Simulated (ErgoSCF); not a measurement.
# CH4N (methyl amino radical) at 6 levels

Wanted: a comparison of 6 runs (UHF/STO-3G, UHF/def2-SVP, UB3LYP/6-31G*, UCAM-B3LYP/6-31+G*, UPBE0/def2-SVP, UB3LYP/aug-cc-pVDZ) of CH4N (methyl amino radical). 

The calculation is run with ErgoSCF 3.8.

2 further runs of the same task are left out: 1 that didn't finish, 1 set aside as unsound or not needed.

## Step 1: The molecule

CH4N has 6 atoms, charge 0, and is taken as a doublet. SMILES: `C[NH]`. The shape is that of a PBE0-D4/def2-TZVP optimisation.

Bond lengths: C1–N2 1.430 Å, C1–H3 1.101 Å, C1–H4 1.091 Å, C1–H5 1.101 Å, N2–H6 1.025 Å. Angles: C1–N2–H6 106.9°, N2–C1–H3 111.4°, N2–C1–H4 110.8°, N2–C1–H5 111.7°, H3–C1–H4 108.5°, H3–C1–H5 105.6°, H4–C1–H5 108.6°.

## Step 2: A single-point energy at UHF/STO-3G (run 1)

ergo.in reads:

```
set_nthreads("env")
basis = "STO-3G"
tmpdir = "."
scf.max_number_of_iterations = 120
scf.output_mulliken_pop = 1
spin_polarization = 1
scf.use_diagonalization = 1
molecule_inline
C     -0.12869035    -0.51646215    -0.44843201
N     -0.53706016     0.79954312     1.87536421
H     -0.50512379     0.70581271    -2.09003709
H     -1.34718575    -2.17564169    -0.57390982
H      1.84985290    -1.12835547    -0.64666428
H      0.66820716     2.31510348     1.88349003
EOF
run "HF"
```

The basis set STO-3G is read from a file made from the Basis Set Exchange's data (not shown).

Launch:

```bash
ergo < ergo.in
```

Output:

```text
[...]
INSC SCF_general constructor, number of basis functions: 14
[...]
INSC Energy   1 =        -72.95750002597
[...]
INDE E_LUMO =          0.31279112278
[...]
INSC Energy  17 =        -93.42084005887  ( diff     -0.000000000002331 )
[...]
RESC CONVERGED after  17 iterations.
RESC FINAL ENERGY:        -93.42084005887
RESC FINAL <S2> =          0.75838762815
[...]
INSC SCF: dipole_moment_x [atomic units] =       0.44590082
INSC SCF: dipole_moment_y [atomic units] =       0.15046602
INSC SCF: dipole_moment_z [atomic units] =      -0.52026512
[...]
```

It took 1.1 s on 1 thread of Arm Neoverse V1, shared host; peak memory 0.26 GiB.

## Step 3: The energy at UHF/def2-SVP (run 2)

ergo.in reads:

```
set_nthreads(1)
molecule_inline
C     -0.12869035    -0.51646215    -0.44843201
N     -0.53706016     0.79954312     1.87536421
H     -0.50512379     0.70581271    -2.09003709
H     -1.34718575    -2.17564169    -0.57390982
H      1.84985290    -1.12835547    -0.64666428
H      0.66820716     2.31510348     1.88349003
EOF
scf.output_mulliken_pop = 1
scf.max_number_of_iterations = 120
basis = "def2-SVP"
spin_polarization = 1
tmpdir = "."
scf.use_diagonalization = 1
run "HF"
```

The basis set def2-SVP is read from a file made from the Basis Set Exchange's data (not shown).

Launch:

```bash
ergo ergo.in
```

Output:

```text
[...]
INSC SCF_general constructor, number of basis functions: 48
[...]
INSC Energy   1 =        -28.72631242377
[...]
INDE E_LUMO =          0.14822545536
[...]
INSC Energy  19 =        -94.52232847213  ( diff     -0.000000000006452 )
[...]
RESC CONVERGED after  19 iterations.
RESC FINAL ENERGY:        -94.52232847213
RESC FINAL <S2> =          0.75978603263
[...]
INSC SCF: dipole_moment_x [atomic units] =       0.50207949
INSC SCF: dipole_moment_y [atomic units] =       0.16041573
INSC SCF: dipole_moment_z [atomic units] =      -0.59712523
[...]
```

It took 8.7 s on 1 thread of Arm Neoverse V1, shared host; peak memory 0.26 GiB.

Runs 3 to 5 aren't shown in full; the table further down has their settings and results.

## Step 4: The energy at UB3LYP/aug-cc-pVDZ (run 6)

ergo.in reads:

```
set_nthreads(1)
molecule_inline Angstrom
C       -0.068100      -0.273300      -0.237300
N       -0.284200       0.423100       0.992400
H       -0.267300       0.373500      -1.106000
H       -0.712900      -1.151300      -0.303700
H        0.978900      -0.597100      -0.342200
H        0.353600       1.225100       0.996700
EOF
tmpdir = "."
spin_polarization = 1
basis = "aug-cc-pVDZ"
XC.radint = 1e-11
scf.output_mulliken_pop = 1
scf.max_number_of_iterations = 120
XC.angint = 41
XC.sparse_mode = 0
scf.use_diagonalization = 1
run "B3LYP-G"
```

The basis set aug-cc-pVDZ is read from a file made from the Basis Set Exchange's data (not shown).

Launch:

```bash
ergo ergo.in
```

Output:

```text
[...]
INDF Weighted mixed functional:
[...]
INSC Energy   1 =        -26.34984565727
[...]
INDE E_LUMO =         -0.10147679905
[...]
INSC Energy  17 =        -95.20790712195  ( diff     -0.000000000004491 )
[...]
RESC CONVERGED after  17 iterations.
RESC FINAL ENERGY:        -95.20790712195
RESC FINAL <S2> =          0.75386092479
[...]
INSC SCF: dipole_moment_x [atomic units] =       0.47184058
INSC SCF: dipole_moment_y [atomic units] =       0.10953986
INSC SCF: dipole_moment_z [atomic units] =      -0.61485631
[...]
```

It took 61 s on 1 thread of Arm Neoverse V1, shared host; peak memory 0.26 GiB.

## Step 5: The series

```tsv
run	level	integration grid	radint	energy (Eh)	dipole moment (D)	⟨S²⟩	wall time
1	UHF/STO-3G	–	–	-93.420840	1.78	0.758	1.1 s
2	UHF/def2-SVP	–	–	-94.522328	2.02	0.760	8.7 s
3	UB3LYP/6-31G* (spherical functions)	Turbo	1e-11	-95.188392	1.99	0.753	7.8 s
4	UCAM-B3LYP/6-31+G* (spherical functions)	Turbo	1e-11	-95.140141	2.30	0.754	12 s
5	UPBE0/def2-SVP	Turbo	1e-11	-95.002411	1.99	0.754	12 s
6	UB3LYP/aug-cc-pVDZ	Turbo	1e-11	-95.207907	1.99	0.754	61 s
```

## Step 6: What came out

| quantity | value |
| --- | --- |
| run 6: total energy | -95.20791 Eh |
| run 6: dipole moment | 1.99 D |
| run 6: ⟨S²⟩ | 0.754 |

The dipole moment (its size) runs from 1.78 D (UHF/STO-3G) to 2.30 D (UCAM-B3LYP/6-31+G*). The two ends differ in method and basis. Totals of different functionals can't be ranked against each other. In run 1 the basis is minimal, so the values are rough. All runs together took 1.7 min, the longest 61 s.
